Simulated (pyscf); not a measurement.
Four-centre exchange: H₃Si–PH₂ + gallane (GaH₃) -> H₃Si–PH–GaH₂ + hydrogen (H₂)

Gas phase, singlet surface, charge 0. Bonds broken: P1–H3, Ga8–H9. Bonds formed: P1–Ga8, H3–H9. Single points on ωB97X-D3(BJ)/def2-SVP structures (PySCF, gas phase).

Transition state (Å):

```xyz
11

P     -0.6054    -1.0687    -0.0456
Si     0.5265     0.5123     1.0711
H     -1.6093    -0.6138    -1.3818
H     -1.5409    -1.4323     0.9583
H      1.3966    -0.1439     2.0901
H     -0.3612     1.4940     1.7619
H      1.3719     1.2224     0.0743
Ga    -2.1338     0.9098    -0.6739
H     -2.3447    -0.0701    -2.0619
H     -3.3948     0.8189     0.2184
H     -1.1695     2.0571    -1.0737
```

One imaginary mode, 1322i cm⁻¹; descent along it reached the two sides named, in the forms told below.

```tsv
bond	change	reactant side (Å)	saddle	product side
P1–H3	breaks	1.428	1.732	3.2
Ga8–H9	breaks	1.569	1.712	2.493
P1–Ga8	forms	3.2	2.578	2.300
H3–H9	forms	2.537	1.140	0.764
```

Electronic energies relative to the separated reactants (eV):

```tsv
level	barrier	reaction energy	reverse barrier
ωB97X-D3(BJ)/def2-TZVP	0.70	-0.60	1.30
PBE/def2-TZVP	0.55	-0.48	1.02
r²SCAN/def2-TZVP	0.55	-0.51	1.06
B3LYP-D3(BJ)/def2-TZVP	0.81	-0.43	1.25
PBE0-D3(BJ)/def2-TZVP	0.58	-0.50	1.08
M06-2X/def2-TZVP	0.79	-0.53	1.32
ωB97M-D3(BJ)/def2-TZVP	0.92	-0.36	1.28
HF/def2-TZVP	1.83	-0.11	1.94
```

With ωB97M-D3(BJ)/def2-TZVP energies and thermal terms (ideal gas, 1 atm, RRHO with modes under 100 cm⁻¹ raised to 100, one conformer, R ln 2 for chiral ones without a mode under 150 cm⁻¹), in eV:

```
T (K)   ΔH‡   ΔG‡     ΔH     ΔG
-----  ----  ----  -----  -----
298    0.92  1.39  -0.39  -0.32
600    0.93  1.86  -0.33  -0.28
900    0.96  2.31  -0.29  -0.26
1200   0.99  2.76  -0.27  -0.25
```

On the reactant side the descent ends in a complex, 0.24 eV under the separated species and 0.94 eV under the saddle at ωB97X-D3(BJ)/def2-TZVP. At the saddle there is also a short Ga–H contact that neither side keeps. This is the saddle that the search found; another between the same sides may lie lower. Elements up to Kr have no core potential and no relativistic terms here.
